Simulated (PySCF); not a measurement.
# [C2H3O2]+ (SMILES COC#[O+]): MP2/def2-TZVPD

Aim: the vertical singlet–triplet gap of [C2H3O2]+ at MP2/def2-TZVPD, from 2 runs. Input form: a Python script.

The results are computed with PySCF 2.14.0.

**1. The structure to begin with**

[C2H3O2]+: 7 atoms, total charge +1, spin state singlet. As SMILES, `COC#[O+]`. The shape is that of a GFN2-xTB optimisation.

Bond lengths: C1–O2 1.448 Å, O2–C3 1.179 Å, C3–O4 1.123 Å, C1–H5 1.093 Å, C1–H6 1.093 Å, C1–H7 1.091 Å. Angles: C1–O2–C3 142.3°, O2–C3–O4 173.0°, O2–C1–H5 107.1°, O2–C1–H6 107.2°, O2–C1–H7 110.7°, H5–C1–H6 109.7°, H5–C1–H7 111.0°, H6–C1–H7 111.0°.

**2. The energy at MP2/def2-TZVPD**

calc.py reads:

```python
from pyscf import gto, mp

mol = gto.Mole()
mol.atom = '''
C       -0.466520       0.700800      -0.373590
O       -0.124590      -0.465310       0.413530
C        0.765360      -1.200910       0.653020
O        1.525640      -1.966230       0.965250
H       -1.320410       0.427560      -0.998530
H       -0.759500       1.488210       0.325360
H        0.380020       1.015880      -0.985040
'''
mol.charge = 1
mol.max_memory = 1860
mol.spin = 0
mol.basis = 'def2-tzvpd'
mol.verbose = 3
mol.build()

hf = mol.RHF()
hf.conv_tol = 1e-10
hf.kernel()
if not hf.converged:
    hf = hf.newton().run(hf.mo_coeff, hf.mo_occ)

pt = mp.MP2(hf, frozen=4).run()
e_final = pt.e_tot
print('Final energy', e_final)
```

Started as:

```
$ OMP_NUM_THREADS=1 python calc.py
```

The program printed:

```text
converged SCF energy = -226.994705470481
E(RMP2) = -227.744744466767  E_corr = -0.750038996286869
E(SCS-RMP2) = -227.730948809821  E_corr = -0.736243339340253
Final energy -227.7447444667674
```

Run time: 19 s. Hardware: 1 thread of Arm Neoverse V1, shared host; peak memory 1.4 GiB.

**3. The triplet**

calc.py reads:

```python
from pyscf import gto, scf, mp

mol = gto.Mole()
mol.atom = '''
C     -0.466520     0.700800    -0.373590
O     -0.124590    -0.465310     0.413530
C      0.765360    -1.200910     0.653020
O      1.525640    -1.966230     0.965250
H     -1.320410     0.427560    -0.998530
H     -0.759500     1.488210     0.325360
H      0.380020     1.015880    -0.985040
'''
mol.spin = 2
mol.charge = 1
mol.basis = 'def2-tzvpd'
mol.max_memory = 1860
mol.verbose = 3
mol.build()

myscf = scf.UHF(mol)
myscf.conv_tol = 1e-10
myscf.kernel()
if not myscf.converged:
    myscf = myscf.newton().run(myscf.mo_coeff, myscf.mo_occ)

pt = mp.MP2(myscf, frozen=4).run()
etot = pt.e_tot
print('E = %.10f Eh' % etot)
```

Started as:

```
$ OMP_NUM_THREADS=1 python calc.py
```

The program printed:

```text
WARN: HOMO 0.0303369018446737 >= LUMO -0.3964342814189

WARN: HOMO -0.398917084032682 >= LUMO -0.65796151140615

WARN: HOMO -0.356340245968973 >= LUMO -0.527003805531649

WARN: HOMO -0.360810997450354 >= LUMO -0.472202585629997

WARN: HOMO -0.37973817496016 >= LUMO -0.450101222550185

WARN: HOMO -0.382632342553816 >= LUMO -0.447948826574901

WARN: HOMO -0.38212991622159 >= LUMO -0.450820313832192

WARN: HOMO -0.395181517930926 >= LUMO -0.430618461996168

WARN: HOMO -0.391254120131322 >= LUMO -0.429252307588708

WARN: HOMO -0.38165214700518 >= LUMO -0.428492403575742

WARN: HOMO -0.363009008857972 >= LUMO -0.436092289367828

WARN: HOMO -0.365724803166763 >= LUMO -0.433029516645227

WARN: HOMO -0.377911723253156 >= LUMO -0.427075310923939

WARN: HOMO -0.378795909078494 >= LUMO -0.425150607905426

WARN: HOMO -0.376562321421954 >= LUMO -0.425874718171798

WARN: HOMO -0.377333362878755 >= LUMO -0.425414215360849

WARN: HOMO -0.375655247212492 >= LUMO -0.425341652236742

WARN: HOMO -0.375463546061994 >= LUMO -0.424363751829542

WARN: HOMO -0.373455057570578 >= LUMO -0.428300955041053

WARN: HOMO -0.374022544545333 >= LUMO -0.426439449451554

WARN: HOMO -0.373786394412896 >= LUMO -0.426378439045564

WARN: HOMO -0.378985675023479 >= LUMO -0.419093816514387

WARN: HOMO -0.381829714358965 >= LUMO -0.415041968186888

WARN: HOMO -0.382388791077744 >= LUMO -0.415177001237218

WARN: HOMO -0.380719318421228 >= LUMO -0.418924482230508

WARN: HOMO -0.380399380259522 >= LUMO -0.419105387591653

WARN: HOMO -0.38343461971828 >= LUMO -0.412088285092793

WARN: HOMO -0.386966287489678 >= LUMO -0.409827316808819

WARN: HOMO -0.380797500307729 >= LUMO -0.425655099589118

WARN: HOMO -0.380390671168126 >= LUMO -0.423501732414515

WARN: HOMO -0.396196598787533 >= LUMO -0.397490579832308

WARN: HOMO -0.396021619301386 >= LUMO -0.398802595362206

WARN: HOMO -0.386360265635489 >= LUMO -0.411058307260539

WARN: HOMO -0.390414144119688 >= LUMO -0.407521708157454

WARN: HOMO -0.388922221373296 >= LUMO -0.406446808019588

WARN: HOMO -0.388809960460591 >= LUMO -0.406601036683199

WARN: HOMO -0.370215444410118 >= LUMO -0.423687741746257

WARN: HOMO -0.391189585441342 >= LUMO -0.404932424566642

WARN: HOMO -0.389485118910152 >= LUMO -0.412236964266963

WARN: HOMO -0.389692750571037 >= LUMO -0.41768379236602

WARN: HOMO -0.383574625776813 >= LUMO -0.419065702056614

WARN: HOMO -0.382170392708371 >= LUMO -0.421426170474618

WARN: HOMO -0.395921894394874 >= LUMO -0.404806884434276

WARN: HOMO -0.400022487778013 >= LUMO -0.400682156321022

WARN: HOMO -0.400751134846914 >= LUMO -0.400496527375491

SCF not converged.
SCF energy = -226.620730266067 after 50 cycles  <S^2> = 2.0590826  2S+1 = 3.0391332

WARN: HOMO -0.386481964667616 >= LUMO -0.401248074743464

converged SCF energy = -226.725353791085  <S^2> = 2.0843597  2S+1 = 3.0557223
E(UMP2) = -227.414123121941  E_corr = -0.688769330855697
E(SCS-UMP2) = -227.402469952117  E_corr = -0.677116161031687
E = -227.4141231219 Eh
```

It took 3.7 min on 1 thread of Arm Neoverse V1, shared host; peak memory 2.1 GiB.

**4. Outcome**

Level: MP2/def2-TZVPD, 4 core orbitals frozen.

| quantity | value |
| --- | --- |
| singlet: total energy | -227.74474 Eh |
| singlet: HOMO energy (Hartree–Fock orbitals) | -21.09 eV |
| singlet: LUMO energy (Hartree–Fock orbitals) | -3.46 eV |
| singlet: HOMO–LUMO gap (Hartree–Fock orbitals) | 17.63 eV |
| singlet: correlation energy (4 core orbitals frozen) | -750.0 mEh |
| triplet: total energy | -227.41412 Eh |
| triplet: HOMO energy (Hartree–Fock orbitals) (highest over α and β) | -14.07 eV |
| triplet: LUMO energy (Hartree–Fock orbitals) (lowest over α and β) | -9.09 eV |
| triplet: correlation energy (4 core orbitals frozen) | -688.8 mEh |
| triplet: ⟨S²⟩ of the reference determinant | 2.084 |
| vertical energy of the triplet above the singlet | 8.997 eV |

At this shape the triplet lies 9.00 eV (868 kJ/mol) above the singlet. Mulliken charges (singlet) of the mean-field density run from -0.31 on C1 to +0.92 on C3; in a basis this large or diffuse they mean little.
